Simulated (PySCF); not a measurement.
From one molecule to another.

First species: C4H3NO2.
SMILES with atom numbers: `[O:1]=[C:2]1[CH:3]=[CH:4][C:5](=[O:6])[NH:7]1` (hydrogens: H8 on C3; H9 on C4; H10 on N7)

Second species: C6H10ClFSi.
Atom-mapped SMILES: `[CH:1]#[C:2][CH2:3][C@@:4]([F:5])([CH2:6][Cl:7])[SiH2:8][CH3:9]` (hydrogens: H10 on C1; H11, H12 on C3; H13, H14 on C6; H15, H16 on Si8; H17, H18, H19 on C9)

Levels: PBE0/pcSseg-1 for dipole moment, HOMO energy, LUMO energy and HOMO–LUMO gap; GFN2-xTB for rotational constant A and rotational constant C. Geometries: GFN2-xTB. Each structure is a single optimised conformer of the isolated species, non-relativistic unless stated. Electronic properties by PySCF.

The conformers computed, where there is a choice (atom-mapped SMILES and torsion angles):
- `[CH:1]#[C:2][CH2:3][C@@:4]([F:5])([CH2:6][Cl:7])[SiH2:8][CH3:9]`: C2–C3–C4–F5 -58°, C3–C4–C6–Cl7 77°, C3–C4–Si8–C9 -171°

Values for the first species:

| Property | Result |
| --- | --- |
| Dipole moment | 1.62 D |
| HOMO energy | -8.13 eV |
| LUMO energy | -2.89 eV |
| HOMO–LUMO gap | 5.24 eV |
| Rotational constant A | 6.876 GHz |
| Rotational constant C | 1.773 GHz |

Task: Estimate the same properties for the second species, and the change in each.

Result: 
```json
{"property": "dipole moment", "first": "1.62 D", "second": "0.58 D", "second less first": "-1.04 D"}
{"property": "HOMO energy", "first": "-8.13 eV", "second": "-7.95 eV", "second less first": "+0.18 eV"}
{"property": "LUMO energy", "first": "-2.89 eV", "second": "0.45 eV", "second less first": "+3.34 eV"}
{"property": "HOMO–LUMO gap", "first": "5.24 eV", "second": "8.40 eV", "second less first": "+3.16 eV"}
{"property": "rotational constant A", "first": "6.876 GHz", "second": "1.532 GHz", "second less first": "-5.344 GHz"}
{"property": "rotational constant C", "first": "1.773 GHz", "second": "0.667 GHz", "second less first": "-1.106 GHz"}
```

On the first: Point group C2v permits a dipole; with 1.62 D the species has a pure rotational spectrum. The dipole equals about 5.4 × 10⁻³⁰ C·m (1 D = 3.33564 × 10⁻³⁰ C·m).

On the second: A dipole of 0.58 D is allowed in C1, and pure rotational transitions are dipole-allowed. In atomic units the dipole is 0.23 e·bohr (1 au = 2.5417 D).

Timing: of two timed runs behind this (PBE0/pcSseg-1 NMR shielding; inputs of 10 to 19 atoms), the shorter took 8.7 s of wall time and the longer 56 s, on one thread of Arm Neoverse V2 (where recorded). Some hosts were shared, so the times are rough.
